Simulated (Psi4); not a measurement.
# wB97X-V/6-31G(d) (spherical functions) run of C2HCl2F (SMILES FC=C(Cl)Cl)

Aim: the vertical singlet–triplet gap of C2HCl2F at wB97X-V/6-31G* (spherical functions), from 2 runs. 

The results are computed with Psi4 1.11.

1 further run of the same task is left out (set aside as unsound or not needed).

### 1 The system as given

C2HCl2F has 6 atoms, charge 0, and is taken as a singlet. As SMILES, `FC=C(Cl)Cl`. Geometry: relaxed at PBE0-D4/def2-TZVP.

Bond lengths: F1–C2 1.325 Å, C2–C3 1.326 Å, C3–Cl4 1.703 Å, C3–Cl5 1.711 Å, C2–H6 1.082 Å. Angles: F1–C2–C3 121.8°, C2–C3–Cl4 122.7°, C2–C3–Cl5 120.2°, Cl4–C3–Cl5 117.2°, F1–C2–H6 114.8°, C3–C2–H6 123.4°.

### 2 The energy at wB97X-V/6-31G(d) (spherical functions)

input.json

```json
{
  "schema_name": "qcschema_input",
  "schema_version": 1,
  "molecule": {
    "schema_name": "qcschema_molecule",
    "schema_version": 2,
    "symbols": ["F", "C", "C", "Cl", "Cl", "H"],
    "geometry": [0.6989341, -2.74679251, 1.92103889, 0.63337951, -0.34716159, 1.20768617, -0.47146777, 0.36658797, -0.92589021, -1.89482839, -1.71430285, -2.92733695, -0.50948906, 3.48709272, -1.77037102, 1.5435094, 0.95459515, 2.49485422],
    "molecular_charge": 0,
    "molecular_multiplicity": 1,
    "fix_symmetry": "c1"
  },
  "driver": "energy",
  "model": {
    "method": "wb97x-v",
    "basis": "6-31G*"
  },
  "keywords": {
    "puream": true,
    "e_convergence": 1e-09,
    "d_convergence": 1e-08,
    "scf_type": "pk",
    "dft_radial_points": 99,
    "dft_spherical_points": 590
  }
}
```

Command:

```bash
$ psi4 --qcschema input.json -n 1 --memory 2200MB
```

stdout, shortened:

```text
[...]
  Running in c1 symmetry.
[...]
  Nuclear repulsion =  265.257491659886568
[...]
  Multiplicity = 1
[...]
  Nalpha       = 28
  Nbeta        = 28
[...]
    Number of basis functions: 80
[...]
   @RKS iter   1: -1096.73419237214898   -1.40791e-01   3.44652e-03 DIIS/ADIIS
[...]
   @RKS iter  12: -1096.77281554342289   -2.72848e-12   4.42951e-09 DIIS
[...]
    Orbital Energies [Eh]
    ---------------------
    Doubly Occupied:
       1A   -101.543585     2A   -101.541542     3A    -24.806981
       4A    -10.402362     5A    -10.392801     6A     -9.587129
       7A     -9.584873     8A     -7.343947     9A     -7.341723
      10A     -7.332578    11A     -7.332421    12A     -7.330349
      13A     -7.330148    14A     -1.379694    15A     -1.072683
      16A     -0.982659    17A     -0.889314    18A     -0.725383
      19A     -0.666925    20A     -0.636096    21A     -0.603111
      22A     -0.559982    23A     -0.522933    24A     -0.510927
      25A     -0.457808    26A     -0.445500    27A     -0.428858
      28A     -0.351032
[...]
  @RKS Final Energy: -1096.77281554342289
   => Energetics <=
    Nuclear Repulsion Energy =            265.2574916598865684
    One-Electron Energy =               -2040.4113288105168067
    Two-Electron Energy =                 736.2562859638671853
    DFT Exchange-Correlation Energy =     -58.1033456423500212
    Empirical Dispersion Energy =           0.0000000000000000
    VV10 Nonlocal Energy =                  0.2280812856901606
    Total Energy =                      -1096.7728155434228938
[...]
 Multipole Moments:
 ------------------------------------------------------------------------------------
     Multipole            Electronic (a.u.)      Nuclear  (a.u.)        Total (a.u.)
 ------------------------------------------------------------------------------------
 L = 1.  Multiply by 2.5417464519 to convert [e a0] to [Debye]
 Dipole X            :         -0.7478064            1.0074456            0.2596392
 Dipole Y            :         -0.8356588            1.0798372            0.2441784
 Dipole Z            :         -1.1158314            1.5147033            0.3988719
 Magnitude           :                                                    0.5349153
[...]
```

The result, in JSON:

```text
{
 "driver": "energy",
 "model": {
  "method": "wb97x-v",
  "basis": "6-31G*"
 },
 "success": true,
 "return_result": -1096.772815543423,
 "properties": {
  "calcinfo_nbasis": 80,
  "calcinfo_nmo": 80,
  "calcinfo_nalpha": 28,
  "calcinfo_nbeta": 28,
  "calcinfo_natom": 6,
  "nuclear_repulsion_energy": 265.25749165988657,
  "return_energy": -1096.772815543423,
  "scf_one_electron_energy": -2040.4113288105168,
  "scf_two_electron_energy": 736.2562859638672,
  "scf_vv10_energy": 0.22808128569016056,
  "scf_xc_energy": -58.10334564235002,
  "scf_dipole_moment": [0.25963919601822694, 0.24417844748256368, 0.3988718655264418],
  "scf_total_energy": -1096.772815543423,
  "scf_iterations": 12
 }
}
```

Wall time 50 s (1 thread of Intel Xeon 6975P-C (Granite Rapids), shared host); peak memory 0.95 GiB.

### 3 The triplet

c2hcl2f.json

```json
{
  "schema_name": "qcschema_input",
  "schema_version": 1,
  "molecule": {
    "schema_name": "qcschema_molecule",
    "schema_version": 2,
    "symbols": ["F", "C", "C", "Cl", "Cl", "H"],
    "geometry": [0.6989341, -2.74679251, 1.92103889, 0.63337951, -0.34716159, 1.20768617, -0.47146777, 0.36658797, -0.92589021, -1.89482839, -1.71430285, -2.92733695, -0.50948906, 3.48709272, -1.77037102, 1.5435094, 0.95459515, 2.49485422],
    "molecular_charge": 0,
    "molecular_multiplicity": 3,
    "fix_symmetry": "c1",
    "fix_com": true,
    "fix_orientation": true
  },
  "driver": "energy",
  "model": {
    "method": "wb97x-v",
    "basis": "6-31G*"
  },
  "keywords": {
    "reference": "uks",
    "puream": true,
    "e_convergence": 1e-09,
    "d_convergence": 1e-08,
    "scf_type": "pk",
    "dft_radial_points": 99,
    "dft_spherical_points": 590,
    "maxiter": 100
  }
}
```

Command:

```bash
$ psi4 --qcschema c2hcl2f.json -n 1 --memory 2200MB
```

stdout, shortened:

```text
[...]
  Running in c1 symmetry.
[...]
  Nuclear repulsion =  265.257491659886568
[...]
  Multiplicity = 3
[...]
  Nalpha       = 29
  Nbeta        = 27
[...]
    Number of basis functions: 80
[...]
   @UKS iter   1: -1096.57809607839295    1.53057e-02   3.05835e-03 DIIS/ADIIS
[...]
   @UKS iter  14: -1096.61877458905360   -3.18323e-12   4.08771e-09 DIIS
[...]
   @S^2 Observed:                2.007128164E+00
[...]
    Orbital Energies [Eh]
    ---------------------
    Alpha Occupied:
       1A   -101.556313     2A   -101.551842     3A    -24.807795
       4A    -10.391565     5A    -10.362627     6A     -9.598264
       7A     -9.593845     8A     -7.354151     9A     -7.349785
      10A     -7.345655    11A     -7.343516    12A     -7.341286
      13A     -7.339002    14A     -1.378783    15A     -1.083324
      16A     -0.990089    17A     -0.905955    18A     -0.729211
      19A     -0.664817    20A     -0.641452    21A     -0.622435
      22A     -0.564398    23A     -0.548750    24A     -0.508524
      25A     -0.465271    26A     -0.461252    27A     -0.435372
      28A     -0.398276    29A     -0.204708
    Alpha Virtual:
[...]
  @UKS Final Energy: -1096.61877458905360
   => Energetics <=
    Nuclear Repulsion Energy =            265.2574916598865684
    One-Electron Energy =               -2040.1280417736115851
    Two-Electron Energy =                 736.1501678944912328
    DFT Exchange-Correlation Energy =     -58.1264985898553306
    Empirical Dispersion Energy =           0.0000000000000000
    VV10 Nonlocal Energy =                  0.2281062200355699
    Total Energy =                      -1096.6187745890536007
[...]
 Multipole Moments:
 ------------------------------------------------------------------------------------
     Multipole            Electronic (a.u.)      Nuclear  (a.u.)        Total (a.u.)
 ------------------------------------------------------------------------------------
 L = 1.  Multiply by 2.5417464519 to convert [e a0] to [Debye]
 Dipole X            :         32.1973839          -32.0680099            0.1293740
 Dipole Y            :         -6.2086954            6.4874486            0.2787533
 Dipole Z            :         58.5456671          -58.3860555            0.1596116
 Magnitude           :                                                    0.3462901
[...]
```

The result, in JSON:

```text
{
 "driver": "energy",
 "model": {
  "method": "wb97x-v",
  "basis": "6-31G*"
 },
 "success": true,
 "return_result": -1096.6187745890536,
 "properties": {
  "calcinfo_nbasis": 80,
  "calcinfo_nmo": 80,
  "calcinfo_nalpha": 29,
  "calcinfo_nbeta": 27,
  "calcinfo_natom": 6,
  "nuclear_repulsion_energy": 265.25749165988657,
  "return_energy": -1096.6187745890536,
  "scf_one_electron_energy": -2040.1280417736116,
  "scf_two_electron_energy": 736.1501678944912,
  "scf_vv10_energy": 0.22810622003556985,
  "scf_xc_energy": -58.12649858985533,
  "scf_dipole_moment": [0.1293739991671572, 0.278753250156357, 0.15961156867098936],
  "scf_total_energy": -1096.6187745890536,
  "scf_iterations": 14
 }
}
```

It took 60 s on 1 thread of Intel Xeon 6975P-C (Granite Rapids), shared host; peak memory 0.95 GiB.

### 4 Outcome

Level: wB97X-V/6-31G* (spherical functions).

```
                                        quantity           value
                           singlet: total energy  -1096.77282 Eh
                          singlet: dipole moment          1.36 D
                            singlet: HOMO energy        -9.55 eV
                            singlet: LUMO energy         2.24 eV
                          singlet: HOMO–LUMO gap        11.79 eV
                           triplet: total energy  -1096.61877 Eh
                          triplet: dipole moment          0.88 D
     triplet: HOMO energy (highest over α and β)        -5.57 eV
      triplet: LUMO energy (lowest over α and β)        -1.99 eV
                                   triplet: ⟨S²⟩           2.007
vertical energy of the triplet above the singlet        4.192 eV
```

In words: At this shape the triplet lies 4.19 eV (404 kJ/mol) above the singlet.
